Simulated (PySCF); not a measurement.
# CHCl (SMILES [CH]Cl): levels of theory compared

Aim: a comparison of 6 runs (UB2PLYP/def2-TZVPPD, UB3LYP/def2-TZVPPD, UBHLYP/def2-TZVPPD, UM06-L/def2-TZVPPD, UPBE/def2-TZVPPD, UCCSD(T)/def2-TZVPPD) of CHCl. The job is set up through a Python script.

Program for the calculation: PySCF 2.14.0.

## 1. The structure to begin with

CHCl has 3 atoms, charge 0, and is taken as a triplet. As SMILES, `[CH]Cl`. Geometry: relaxed at GFN2-xTB.

Bond lengths: C1–Cl2 1.629 Å, C1–H3 1.069 Å. Angles: Cl2–C1–H3 126.4°.

## 2. The energy at UB2PLYP/def2-TZVPPD (run 1)

The input, calc.py:

```python
from pyscf import gto, dft, mp

system = gto.M(
    atom='''
C     -0.219390    -0.345910    -0.155120
Cl     1.166020    -0.020350     0.636770
H     -0.946630     0.366260    -0.481650
''',
    charge=0,
    basis='def2-tzvppd',
    max_memory=1860,
    spin=2,
    verbose=4,
)

ks = dft.UKS(system, xc='0.53*HF + 0.47*B88, 0.73*LYP')
ks.grids.level = 5
ks.conv_tol = 1e-10
ks.kernel()
if not ks.converged:
    ks = ks.newton().run(ks.mo_coeff, ks.mo_occ)

pt = mp.MP2(ks, frozen=6).run()
e_final = ks.e_tot + 0.27 * pt.e_corr
print('PT2 part  %.8f' % (0.27 * pt.e_corr))
print('E(%s) = %.9f' % ('B2PLYP', e_final))
```

Started as:

```bash
$ OMP_NUM_THREADS=1 python calc.py
```

What it wrote:

```text
PySCF version 2.14.0

[... 54 lines left out ...]
WARN: HOMO -0.118932211081447 >= LUMO -0.187195966447607
[... 50 lines left out ...]
converged SCF energy = -498.525413377786  <S^2> = 2.01298  2S+1 = 3.0086409
[... 1 line left out ...]
******** <class 'pyscf.mp.ump2.UMP2'> ********
nocc = (np.int64(7), np.int64(5)), nmo = (99, 99)
frozen orbitals 6
E(UMP2) = -498.898568017641  E_corr = -0.373154639854927
E(SCS-UMP2) = -498.88867287447  E_corr = -0.363259496683998
E_corr(same-spin) = -0.0975300820868245
E_corr(oppo-spin) = -0.275624557768103
PT2 part  -0.10075175
E(B2PLYP) = -498.626165131
```

It took 20 s on 1 thread of Arm Neoverse V1, shared host; peak memory 0.52 GiB.

## 3. The energy at UB3LYP/def2-TZVPPD (run 2)

The input, job.py:

```python
from pyscf import gto, dft

mol = gto.M(
    atom='''
C     -0.219390    -0.345910    -0.155120
Cl     1.166020    -0.020350     0.636770
H     -0.946630     0.366260    -0.481650
''',
    basis='def2-tzvppd',
    verbose=4,
    charge=0,
    max_memory=1860,
    spin=2,
)

calc0 = dft.UKS(mol)
calc0.xc = 'b3lyp'
calc0.conv_tol = 1e-10
calc0.grids.level = 5
calc0.kernel()
if not calc0.converged:
    calc0 = calc0.newton().run(calc0.mo_coeff, calc0.mo_occ)

e_final = calc0.e_tot
print('Final energy', e_final)
```

Started as:

```bash
$ OMP_NUM_THREADS=1 python job.py
```

What it wrote:

```text
PySCF version 2.14.0

[... 52 lines left out ...]
WARN: HOMO -0.156303837184115 >= LUMO -0.210909181714552
[... 42 lines left out ...]
converged SCF energy = -498.809047533752  <S^2> = 2.0074354  2S+1 = 3.0049529
Final energy -498.8090475337521
```

Wall time 17 s (1 thread of Arm Neoverse V1, shared host); peak memory 0.52 GiB.

Runs 3 to 5 aren't shown in full; the table further down has their settings and results.

## 4. A single-point energy at UCCSD(T)/def2-TZVPPD (run 6)

The input, run.py:

```python
from pyscf import gto, scf, cc

mol = gto.M(
    atom='''
C     -0.414587    -0.653675    -0.293134
Cl     2.203458    -0.038456     1.203321
H     -1.788871     0.692131    -0.910187
''',
    verbose=3,
    spin=2,
    max_memory=1860,
    basis='def2-tzvppd',
    unit='bohr',
)

mf = scf.UHF(mol)
mf.conv_tol = 1e-10
mf.kernel()
if not mf.converged:
    mf = mf.newton().run(mf.mo_coeff, mf.mo_occ)

mycc = cc.CCSD(mf, frozen=6)
mycc.kernel()
e_t = mycc.ccsd_t()
e_tot = mycc.e_tot + e_t
print('Final energy', e_tot)
```

Started as:

```bash
$ OMP_NUM_THREADS=1 python run.py
```

What it wrote:

```text
WARN: HOMO -0.0644285307765422 >= LUMO -0.151402159695454

converged SCF energy = -497.872078327286  <S^2> = 2.0237153  2S+1 = 3.0157688
E(UCCSD) = -498.2029109871682  E_corr = -0.3308326598823569
UCCSD(T) correction = -0.0139914385227612
Final energy -498.21690242569093
```

Run time: 2.8 min. Hardware: 1 thread of Arm Neoverse V1, shared host; peak memory 4.4 GiB.

## 5. Overview of the runs

| run | level | frozen core orbitals | integration grid | energy (Eh) | dipole moment (D) of the reference | HOMO energy (eV) | LUMO energy (eV) | wall time |
| --- | --- | --- | --- | --- | --- | --- | --- | --- |
| 1 | UB2PLYP/def2-TZVPPD | 6 | 5 | -498.626165 | 0.79 | -7.70 | -0.97 | 20 s |
| 2 | UB3LYP/def2-TZVPPD | – | 5 | -498.809048 | 0.72 | -6.05 | -3.02 | 17 s |
| 3 | UBHLYP/def2-TZVPPD | – | 5 | -498.770964 | 0.77 | -7.66 | -1.50 | 19 s |
| 4 | UM06-L/def2-TZVPPD | – | 5 | -498.780560 | 0.70 | -5.06 | -2.96 | 41 s |
| 5 | UPBE/def2-TZVPPD | – | 5 | -498.553932 | 0.71 | -4.94 | -3.69 | 17 s |
| 6 | UCCSD(T)/def2-TZVPPD | 6 | – | -498.216902 | 0.94 | -10.13 | 1.64 | 2.8 min |

## 6. Outcome

| quantity | value |
| --- | --- |
| run 6: total energy | -498.21690 Eh |
| run 6: dipole moment (Hartree–Fock density) | 0.94 D |
| run 6: HOMO energy (Hartree–Fock orbitals) (highest over α and β) | -10.13 eV |
| run 6: LUMO energy (Hartree–Fock orbitals) (lowest over α and β) | 1.64 eV |
| run 6: correlation energy (6 core orbitals frozen) | -344.8 mEh |
| run 6: (T) correction | -13.99 mEh |
| run 6: ⟨S²⟩ of the reference determinant | 2.024 |
| run 6: T1 diagnostic | 0.021 |

In words: Over runs 1, 2, 3, 4, 5 the dipole moment (its size) runs from 0.70 D (UM06-L/def2-TZVPPD) to 0.79 D (UB2PLYP/def2-TZVPPD). A double hybrid's value is that of its SCF part. Totals of different functionals can't be ranked against each other. All runs together took 4.7 min, the longest 2.8 min.
